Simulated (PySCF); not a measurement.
These are PySCF with B3LYP-D3(BJ)/def2-TZVP // PBE0-D3(BJ)/def2-SVP values and carry that method's errors. Gas-phase values, no solvent. B3LYP has the VWN-RPA correlation part, as in Gaussian. Excitations are Tamm–Dancoff values on a coarser integration grid. The basis has no diffuse functions, so Rydberg states are missing or too high.

Reference species (SMILES): `c1ccncc1` (neutral, multiplicity 1).

```yaml
T1 excitation (TDA): 4.13 eV
HOMO: -7.15 eV
S1–T1 gap (TDA): 0.70 eV
```

Changed species: `CSC` (free base S(CH3)2; the reference has free base pyridine).

Q: Give the shifts of the T1 excitation (TDA), HOMO and S1–T1 gap (TDA).

A: the T1 excitation (TDA) goes up by 0.75 eV, to 4.88 eV; the HOMO rises by 1.12 eV, to -6.03 eV; the S1–T1 gap (TDA) decreases by 0.18 eV, to 0.52 eV.
